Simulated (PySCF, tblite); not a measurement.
# H₃OF₂−, an ion with solvent molecules as drawn: NMR shifts, interaction energy, infrared bands, spin-spin couplings and core binding energies, part 3 of 4

tblite 0.8.0 and PySCF 2.14.0. Atoms count from 0, parts from 1.

## Step 6: Counterpoise and decomposition: PBE0-D3(BJ)/def2-TZVPD

What the job is given:

```
{"job": {"kind": "inter", "xc": "PBE0", "basis": "def2-TZVPD", "disp": "d3bj"}, "charge": -1, "multiplicity": 1, "parts": [{"atoms": "0-1", "charge": -1, "multiplicity": 1}, {"atoms": "2-3", "charge": 0, "multiplicity": 1}, {"atoms": "4-5", "charge": 0, "multiplicity": 1}]}
O      0.755220     0.197281     0.171477
H      0.013574     0.294735    -0.456658
F      1.250233     2.273254    -1.750553
H      1.326425     0.892952    -0.185692
F     -0.731484     1.151474    -1.917416
H      0.266754     1.753456    -1.873904
```

Level: PBE0-D3(BJ)/def2-TZVPD interaction energy, counterpoise and uncorrected, gas phase.

Standard output:

```text
part 1, own basis, geometry of the cluster
coarse grid: 1712 points
cycle   1  E = -75.5140911671  dE =  3.537e-02  |g| = 1.026e+00  |ddm| = 7.548e-01
cycle   2  E = -72.6470247151  dE =  2.867e+00  |g| = 3.022e+00  |ddm| = 3.683e+00
cycle   3  E = -75.7317932432  dE = -3.085e+00  |g| = 2.118e-01  |ddm| = 3.563e+00
cycle   4  E = -75.7462918765  dE = -1.450e-02  |g| = 4.027e-02  |ddm| = 2.018e-01
cycle   5  E = -75.7466038482  dE = -3.120e-04  |g| = 8.686e-03  |ddm| = 2.725e-02
cycle   6  E = -75.7466172195  dE = -1.337e-05  |g| = 2.887e-03  |ddm| = 4.908e-03
cycle   7  E = -75.7466185961  dE = -1.377e-06  |g| = 1.142e-03  |ddm| = 8.729e-04
final grid: 16584 points
cycle   8  E = -75.7464914254  dE = -1.567e-07  |g| = 8.290e-03  |ddm| = 7.785e-03
cycle   9  E = -75.7464372938  dE =  5.413e-05  |g| = 1.869e-02  |ddm| = 1.282e-02
cycle  10  E = -75.7465037861  dE = -6.649e-05  |g| = 3.808e-04  |ddm| = 9.262e-03
cycle  11  E = -75.7465038157  dE = -2.961e-08  |g| = 8.720e-06  |ddm| = 1.921e-04
cycle  12  E = -75.7465038158  dE = -5.552e-11  |g| = 2.577e-06  |ddm| = 1.568e-05
converged SCF energy = -75.7465038158

part 2, own basis, geometry of the cluster
coarse grid: 1712 points
cycle   1  E = -99.9456174745  dE =  5.313e-02  |g| = 8.295e-01  |ddm| = 5.439e-01
cycle   2  E = -97.4327570094  dE =  2.513e+00  |g| = 3.249e+00  |ddm| = 1.715e+00
cycle   3  E = -100.0904055083  dE = -2.658e+00  |g| = 6.384e-01  |ddm| = 1.254e+00
cycle   4  E = -100.1379966173  dE = -4.759e-02  |g| = 3.650e-01  |ddm| = 9.482e-02
cycle   5  E = -100.1459755209  dE = -7.979e-03  |g| = 2.704e-01  |ddm| = 3.038e-01
cycle   6  E = -100.1659912206  dE = -2.002e-02  |g| = 1.532e-02  |ddm| = 1.608e-01
cycle   7  E = -100.1660560804  dE = -6.486e-05  |g| = 9.886e-04  |ddm| = 8.889e-03
cycle   8  E = -100.1660562601  dE = -1.797e-07  |g| = 2.995e-04  |ddm| = 3.025e-04
final grid: 16976 points
cycle   9  E = -100.1688080695  dE = -4.017e-06  |g| = 3.261e-03  |ddm| = 4.709e-03
cycle  10  E = -100.1687663381  dE =  4.173e-05  |g| = 1.400e-02  |ddm| = 8.010e-03
cycle  11  E = -100.1688102608  dE = -4.392e-05  |g| = 4.165e-04  |ddm| = 6.740e-03
cycle  12  E = -100.1688103066  dE = -4.575e-08  |g| = 5.124e-05  |ddm| = 2.622e-04
cycle  13  E = -100.1688103088  dE = -2.218e-09  |g| = 1.733e-05  |ddm| = 9.688e-05
cycle  14  E = -100.1688103096  dE = -7.415e-10  |g| = 1.383e-05  |ddm| = 1.080e-04
converged SCF energy = -100.1688103096

part 3, own basis, geometry of the cluster
coarse grid: 1712 points
cycle   1  E = -100.2896209959  dE = -1.269e-01  |g| = 5.534e-01  |ddm| = 5.778e-01
cycle   2  E = -100.1552481642  dE =  1.344e-01  |g| = 1.097e+00  |ddm| = 6.838e-01
cycle   3  E = -100.3505566680  dE = -1.953e-01  |g| = 2.868e-02  |ddm| = 4.220e-01
cycle   4  E = -100.3506896619  dE = -1.330e-04  |g| = 9.903e-03  |ddm| = 1.201e-02
cycle   5  E = -100.3507021207  dE = -1.246e-05  |g| = 1.271e-03  |ddm| = 3.046e-03
cycle   6  E = -100.3507024390  dE = -3.183e-07  |g| = 1.281e-04  |ddm| = 6.403e-04
final grid: 16976 points
cycle   7  E = -100.3555621854  dE = -1.768e-05  |g| = 2.654e-03  |ddm| = 6.179e-03
cycle   8  E = -100.3555603785  dE =  1.807e-06  |g| = 4.453e-03  |ddm| = 2.663e-03
cycle   9  E = -100.3555633517  dE = -2.973e-06  |g| = 1.320e-04  |ddm| = 1.637e-03
cycle  10  E = -100.3555633536  dE = -1.966e-09  |g| = 2.820e-05  |ddm| = 4.983e-05
cycle  11  E = -100.3555633537  dE = -1.126e-10  |g| = 8.120e-06  |ddm| = 1.495e-05
converged SCF energy = -100.3555633537

part 1, own basis, relaxed alone
coarse grid: 1712 points
cycle   1  E = -75.5148107653  dE =  4.291e-02  |g| = 1.027e+00  |ddm| = 7.587e-01
cycle   2  E = -72.6583387854  dE =  2.856e+00  |g| = 3.023e+00  |ddm| = 3.738e+00
cycle   3  E = -75.7322796510  dE = -3.074e+00  |g| = 2.098e-01  |ddm| = 3.618e+00
cycle   4  E = -75.7466052293  dE = -1.433e-02  |g| = 3.983e-02  |ddm| = 2.029e-01
cycle   5  E = -75.7469026877  dE = -2.975e-04  |g| = 9.549e-03  |ddm| = 2.699e-02
cycle   6  E = -75.7469185638  dE = -1.588e-05  |g| = 3.281e-03  |ddm| = 4.957e-03
cycle   7  E = -75.7469203584  dE = -1.795e-06  |g| = 1.257e-03  |ddm| = 9.803e-04
final grid: 16584 points
cycle   8  E = -75.7466525851  dE = -1.614e-08  |g| = 8.050e-03  |ddm| = 7.004e-03
cycle   9  E = -75.7466021441  dE =  5.044e-05  |g| = 1.808e-02  |ddm| = 1.253e-02
cycle  10  E = -75.7466642862  dE = -6.214e-05  |g| = 3.381e-04  |ddm| = 8.991e-03
cycle  11  E = -75.7466643093  dE = -2.317e-08  |g| = 8.455e-06  |ddm| = 1.717e-04
cycle  12  E = -75.7466643094  dE = -4.489e-11  |g| = 2.871e-06  |ddm| = 1.298e-05
converged SCF energy = -75.7466643094

part 2, own basis, relaxed alone
coarse grid: 1712 points
cycle   1  E = -100.3540946475  dE = -3.655e-02  |g| = 4.958e-01  |ddm| = 6.251e-01
cycle   2  E = -100.3144526697  dE =  3.964e-02  |g| = 7.436e-01  |ddm| = 5.128e-01
cycle   3  E = -100.3938527443  dE = -7.940e-02  |g| = 2.286e-02  |ddm| = 2.894e-01
cycle   4  E = -100.3939284568  dE = -7.571e-05  |g| = 4.216e-03  |ddm| = 9.797e-03
cycle   5  E = -100.3939304519  dE = -1.995e-06  |g| = 3.563e-04  |ddm| = 1.250e-03
final grid: 16976 points
cycle   6  E = -100.3948404025  dE = -1.866e-05  |g| = 3.986e-03  |ddm| = 7.545e-03
cycle   7  E = -100.3948384842  dE =  1.918e-06  |g| = 5.485e-03  |ddm| = 3.344e-03
cycle   8  E = -100.3948425551  dE = -4.071e-06  |g| = 9.911e-05  |ddm| = 2.008e-03
cycle   9  E = -100.3948425563  dE = -1.273e-09  |g| = 1.783e-05  |ddm| = 3.920e-05
cycle  10  E = -100.3948425564  dE = -4.820e-11  |g| = 3.074e-06  |ddm| = 1.027e-05
converged SCF energy = -100.3948425564

part 3, own basis, relaxed alone: E = -100.3948425564 (as before)

cluster
final grid: 50536 points
cycle   1  E = -276.6537758081  dE = -4.598e-01  |g| = 2.895e-01  |ddm| = 1.356e+00
cycle   2  E = -276.6655039225  dE = -1.173e-02  |g| = 2.302e-01  |ddm| = 3.415e-01
cycle   3  E = -276.6723753508  dE = -6.871e-03  |g| = 8.086e-02  |ddm| = 1.245e-01
cycle   4  E = -276.6733331544  dE = -9.578e-04  |g| = 1.460e-02  |ddm| = 3.966e-02
cycle   5  E = -276.6733568632  dE = -2.371e-05  |g| = 1.012e-02  |ddm| = 1.329e-02
cycle   6  E = -276.6733713374  dE = -1.447e-05  |g| = 1.357e-03  |ddm| = 4.482e-03
cycle   7  E = -276.6733716005  dE = -2.631e-07  |g| = 3.757e-04  |ddm| = 8.187e-04
cycle   8  E = -276.6733716198  dE = -1.926e-08  |g| = 1.641e-04  |ddm| = 2.219e-04
cycle   9  E = -276.6733716243  dE = -4.462e-09  |g| = 1.102e-05  |ddm| = 8.099e-05
cycle  10  E = -276.6733716243  dE = -2.211e-11  |g| = 1.568e-06  |ddm| = 9.743e-06
converged SCF energy = -276.6733716243

part 1 in the basis of the cluster
final grid: 50536 points
cycle   1  E = -75.7468152062  dE = -3.034e-04  |g| = 4.413e-03  |ddm| = 2.993e-01
cycle   2  E = -75.7468089757  dE =  6.231e-06  |g| = 9.273e-03  |ddm| = 4.241e-02
cycle   3  E = -75.7468256162  dE = -1.664e-05  |g| = 4.816e-04  |ddm| = 9.809e-03
cycle   4  E = -75.7468258263  dE = -2.101e-07  |g| = 7.244e-05  |ddm| = 8.463e-03
cycle   5  E = -75.7468258296  dE = -3.300e-09  |g| = 1.228e-05  |ddm| = 7.679e-04
cycle   6  E = -75.7468258298  dE = -1.565e-10  |g| = 3.364e-06  |ddm| = 1.860e-04
converged SCF energy = -75.7468258298

part 2 in the basis of the cluster
final grid: 50536 points
cycle   1  E = -100.1689597703  dE = -1.702e-04  |g| = 1.206e-03  |ddm| = 1.272e-01
cycle   2  E = -100.1689602382  dE = -4.679e-07  |g| = 2.374e-04  |ddm| = 6.979e-03
cycle   3  E = -100.1689600493  dE =  1.888e-07  |g| = 9.451e-04  |ddm| = 8.139e-04
cycle   4  E = -100.1689602512  dE = -2.019e-07  |g| = 5.026e-05  |ddm| = 4.632e-04
cycle   5  E = -100.1689602517  dE = -4.767e-10  |g| = 5.785e-06  |ddm| = 2.176e-05
converged SCF energy = -100.1689602517

part 3 in the basis of the cluster
final grid: 50536 points
cycle   1  E = -100.3558347376  dE = -2.693e-04  |g| = 1.479e-03  |ddm| = 1.894e-01
cycle   2  E = -100.3558351743  dE = -4.367e-07  |g| = 3.758e-04  |ddm| = 9.501e-03
cycle   3  E = -100.3558351511  dE =  2.321e-08  |g| = 5.631e-04  |ddm| = 7.378e-04
cycle   4  E = -100.3558351992  dE = -4.814e-08  |g| = 3.760e-05  |ddm| = 2.227e-04
cycle   5  E = -100.3558351994  dE = -1.984e-10  |g| = 2.219e-06  |ddm| = 1.845e-05
converged SCF energy = -100.3558351994

Interaction energy (kcal/mol)
  counterpoise     -252.728
  uncorrected      -253.201
  dispersion part    -0.626
  deformation       166.547
  binding           -86.181

Decomposition of the uncorrected value (kcal/mol)
  electrostatic    -157.698
  Pauli             205.927
  orbital          -300.805
  dispersion         -0.626

Charge of each part in the cluster: -0.612 -0.231 -0.157
```

Run time: 13 s. Hardware: 1 thread of Arm Neoverse N1, shared host; peak memory 0.52 GiB.

In short: -252.7 kcal/mol with counterpoise, basis-set superposition error 0.47.

At this geometry H3 has moved to O0 of another part (0.97 Å), so this energy is mostly that of cutting a chemical bond between strained fragments, not an intermolecular interaction.

## Step 7: Counterpoise and decomposition: MP2/def2-TZVPD

What the job is given:

```
{"job": {"kind": "inter", "xc": "MP2", "basis": "def2-TZVPD"}, "charge": -1, "multiplicity": 1, "parts": [{"atoms": "0-1", "charge": -1, "multiplicity": 1}, {"atoms": "2-3", "charge": 0, "multiplicity": 1}, {"atoms": "4-5", "charge": 0, "multiplicity": 1}]}
O      0.755220     0.197281     0.171477
H      0.013574     0.294735    -0.456658
F      1.250233     2.273254    -1.750553
H      1.326425     0.892952    -0.185692
F     -0.731484     1.151474    -1.917416
H      0.266754     1.753456    -1.873904
```

Method: MP2/def2-TZVPD interaction energy, counterpoise and uncorrected, gas phase.

Standard output:

```text
part 1, own basis, geometry of the cluster
final grid: 16584 points
cycle   1  E = -75.2771073910  dE = -2.272e-01  |g| = 7.781e-01  |ddm| = 7.325e-01
cycle   2  E = -75.2890955457  dE = -1.199e-02  |g| = 8.123e-01  |ddm| = 8.031e-01
cycle   3  E = -75.4131481889  dE = -1.241e-01  |g| = 2.095e-02  |ddm| = 3.664e-01
cycle   4  E = -75.4132696276  dE = -1.214e-04  |g| = 8.283e-03  |ddm| = 2.682e-02
cycle   5  E = -75.4132858826  dE = -1.626e-05  |g| = 1.387e-03  |ddm| = 9.498e-03
cycle   6  E = -75.4132869653  dE = -1.083e-06  |g| = 4.677e-04  |ddm| = 2.581e-03
cycle   7  E = -75.4132871094  dE = -1.440e-07  |g| = 9.458e-05  |ddm| = 9.049e-04
cycle   8  E = -75.4132871196  dE = -1.024e-08  |g| = 2.310e-05  |ddm| = 1.944e-04
cycle   9  E = -75.4132871202  dE = -6.120e-10  |g| = 3.226e-06  |ddm| = 6.170e-05
converged SCF energy = -75.4132871202

part 2, own basis, geometry of the cluster
final grid: 16976 points
cycle   1  E = -99.6449955499  dE = -2.466e-01  |g| = 6.890e-01  |ddm| = 5.381e-01
cycle   2  E = -99.4942980504  dE =  1.507e-01  |g| = 1.279e+00  |ddm| = 9.316e-01
cycle   3  E = -99.7844356634  dE = -2.901e-01  |g| = 8.678e-02  |ddm| = 5.140e-01
cycle   4  E = -99.7875572003  dE = -3.122e-03  |g| = 8.220e-02  |ddm| = 7.112e-02
cycle   5  E = -99.7895335570  dE = -1.976e-03  |g| = 2.012e-02  |ddm| = 5.759e-02
cycle   6  E = -99.7897203472  dE = -1.868e-04  |g| = 1.885e-03  |ddm| = 2.551e-02
cycle   7  E = -99.7897221938  dE = -1.847e-06  |g| = 8.079e-04  |ddm| = 2.299e-03
cycle   8  E = -99.7897223494  dE = -1.556e-07  |g| = 1.208e-04  |ddm| = 6.110e-04
cycle   9  E = -99.7897223523  dE = -2.878e-09  |g| = 1.204e-05  |ddm| = 8.731e-05
cycle  10  E = -99.7897223524  dE = -9.321e-11  |g| = 1.670e-06  |ddm| = 2.568e-05
converged SCF energy = -99.7897223524

part 3, own basis, geometry of the cluster
final grid: 16976 points
cycle   1  E = -99.9677115595  dE = -3.233e-01  |g| = 4.635e-01  |ddm| = 5.614e-01
cycle   2  E = -99.9957860839  dE = -2.807e-02  |g| = 3.613e-01  |ddm| = 3.256e-01
cycle   3  E = -100.0130509747  dE = -1.726e-02  |g| = 3.258e-02  |ddm| = 1.206e-01
cycle   4  E = -100.0135352543  dE = -4.843e-04  |g| = 1.370e-02  |ddm| = 2.302e-02
cycle   5  E = -100.0136433552  dE = -1.081e-04  |g| = 2.923e-03  |ddm| = 1.410e-02
cycle   6  E = -100.0136502113  dE = -6.856e-06  |g| = 4.913e-04  |ddm| = 4.508e-03
cycle   7  E = -100.0136503668  dE = -1.554e-07  |g| = 4.529e-05  |ddm| = 8.163e-04
cycle   8  E = -100.0136503674  dE = -6.042e-10  |g| = 4.759e-06  |ddm| = 4.501e-05
converged SCF energy = -100.0136503674

part 1, own basis, relaxed alone
final grid: 16584 points
cycle   1  E = -75.2786657112  dE = -2.160e-01  |g| = 7.770e-01  |ddm| = 7.354e-01
cycle   2  E = -75.2925763894  dE = -1.391e-02  |g| = 8.049e-01  |ddm| = 8.012e-01
cycle   3  E = -75.4137991688  dE = -1.212e-01  |g| = 2.055e-02  |ddm| = 3.630e-01
cycle   4  E = -75.4139152029  dE = -1.160e-04  |g| = 8.180e-03  |ddm| = 2.681e-02
cycle   5  E = -75.4139301453  dE = -1.494e-05  |g| = 1.298e-03  |ddm| = 9.480e-03
cycle   6  E = -75.4139309658  dE = -8.205e-07  |g| = 3.512e-04  |ddm| = 2.588e-03
cycle   7  E = -75.4139310385  dE = -7.269e-08  |g| = 5.880e-05  |ddm| = 8.561e-04
cycle   8  E = -75.4139310419  dE = -3.469e-09  |g| = 1.904e-05  |ddm| = 1.331e-04
cycle   9  E = -75.4139310424  dE = -4.030e-10  |g| = 3.254e-06  |ddm| = 4.103e-05
converged SCF energy = -75.4139310424

part 2, own basis, relaxed alone
final grid: 16976 points
cycle   1  E = -100.0370458582  dE = -1.656e-01  |g| = 4.009e-01  |ddm| = 6.030e-01
cycle   2  E = -100.0578326311  dE = -2.079e-02  |g| = 2.338e-01  |ddm| = 2.534e-01
cycle   3  E = -100.0645968650  dE = -6.764e-03  |g| = 2.358e-02  |ddm| = 8.101e-02
cycle   4  E = -100.0647147790  dE = -1.179e-04  |g| = 6.219e-03  |ddm| = 1.255e-02
cycle   5  E = -100.0647306175  dE = -1.584e-05  |g| = 1.464e-03  |ddm| = 5.140e-03
cycle   6  E = -100.0647319011  dE = -1.284e-06  |g| = 2.296e-04  |ddm| = 1.856e-03
cycle   7  E = -100.0647319357  dE = -3.458e-08  |g| = 1.959e-05  |ddm| = 4.222e-04
cycle   8  E = -100.0647319359  dE = -1.850e-10  |g| = 2.363e-06  |ddm| = 2.496e-05
converged SCF energy = -100.0647319359

part 3, own basis, relaxed alone: E = -100.0647319359 (as before)

cluster
final grid: 5120 points
cycle   1  E = -275.6159333303  dE = -4.174e-01  |g| = 3.008e-01  |ddm| = 9.254e-01
cycle   2  E = -275.6604878118  dE = -4.455e-02  |g| = 1.184e-01  |ddm| = 3.710e-01
cycle   3  E = -275.6691468936  dE = -8.659e-03  |g| = 4.459e-02  |ddm| = 2.063e-01
cycle   4  E = -275.6699271809  dE = -7.803e-04  |g| = 1.810e-02  |ddm| = 5.532e-02
cycle   5  E = -275.6700376428  dE = -1.105e-04  |g| = 4.073e-03  |ddm| = 1.858e-02
cycle   6  E = -275.6700455008  dE = -7.858e-06  |g| = 1.015e-03  |ddm| = 6.774e-03
cycle   7  E = -275.6700457950  dE = -2.942e-07  |g| = 3.926e-04  |ddm| = 1.142e-03
cycle   8  E = -275.6700458397  dE = -4.470e-08  |g| = 7.485e-05  |ddm| = 4.790e-04
cycle   9  E = -275.6700458422  dE = -2.572e-09  |g| = 1.728e-05  |ddm| = 1.287e-04
cycle  10  E = -275.6700458424  dE = -1.318e-10  |g| = 4.107e-06  |ddm| = 2.745e-05
converged SCF energy = -275.6700458424

part 1 in the basis of the cluster
final grid: 5120 points
cycle   1  E = -75.4133917410  dE = -8.580e-05  |g| = 2.451e-03  |ddm| = 1.097e-01
cycle   2  E = -75.4133951763  dE = -3.435e-06  |g| = 5.846e-04  |ddm| = 2.691e-02
cycle   3  E = -75.4133954417  dE = -2.653e-07  |g| = 2.860e-04  |ddm| = 8.976e-03
cycle   4  E = -75.4133954601  dE = -1.842e-08  |g| = 5.577e-05  |ddm| = 8.430e-04
cycle   5  E = -75.4133954630  dE = -2.896e-09  |g| = 1.525e-05  |ddm| = 6.648e-04
cycle   6  E = -75.4133954633  dE = -3.165e-10  |g| = 4.519e-06  |ddm| = 1.143e-04
converged SCF energy = -75.4133954633

part 2 in the basis of the cluster
final grid: 5120 points
cycle   1  E = -99.7898945065  dE = -1.756e-04  |g| = 3.309e-03  |ddm| = 1.410e-01
cycle   2  E = -99.7898983457  dE = -3.839e-06  |g| = 5.580e-04  |ddm| = 2.163e-02
cycle   3  E = -99.7898984714  dE = -1.257e-07  |g| = 1.423e-04  |ddm| = 4.341e-03
cycle   4  E = -99.7898984746  dE = -3.276e-09  |g| = 7.664e-05  |ddm| = 1.401e-04
cycle   5  E = -99.7898984757  dE = -1.075e-09  |g| = 1.259e-05  |ddm| = 9.910e-05
cycle   6  E = -99.7898984758  dE = -1.481e-10  |g| = 6.216e-06  |ddm| = 2.522e-05
converged SCF energy = -99.7898984758

part 3 in the basis of the cluster
final grid: 5120 points
cycle   1  E = -100.0139110058  dE = -2.582e-04  |g| = 3.488e-03  |ddm| = 1.947e-01
cycle   2  E = -100.0139138167  dE = -2.811e-06  |g| = 4.352e-04  |ddm| = 2.632e-02
cycle   3  E = -100.0139138860  dE = -6.932e-08  |g| = 4.972e-05  |ddm| = 4.414e-03
cycle   4  E = -100.0139138873  dE = -1.252e-09  |g| = 2.311e-05  |ddm| = 3.346e-04
cycle   5  E = -100.0139138874  dE = -1.204e-10  |g| = 7.613e-06  |ddm| = 1.955e-05
converged SCF energy = -100.0139138874

Interaction energy (kcal/mol)
  counterpoise     -235.522
  uncorrected      -238.792
  dispersion part     0.000
  deformation       157.811
  binding           -77.711

Decomposition of the uncorrected value (kcal/mol)
  electrostatic    -166.062
  Pauli             177.455
  orbital          -295.886
  dispersion          0.000
  correlation        45.700

Charge of each part in the cluster: -0.650 -0.203 -0.147
```

Wall time 4 s (1 thread of Arm Neoverse N1, shared host); peak memory 0.36 GiB.

In short: -235.5 kcal/mol with counterpoise, basis-set superposition error 3.27.

At this geometry H3 has moved to O0 of another part (0.97 Å), so this energy is mostly that of cutting a chemical bond between strained fragments, not an intermolecular interaction.

(Continued in part 4 of 4.)
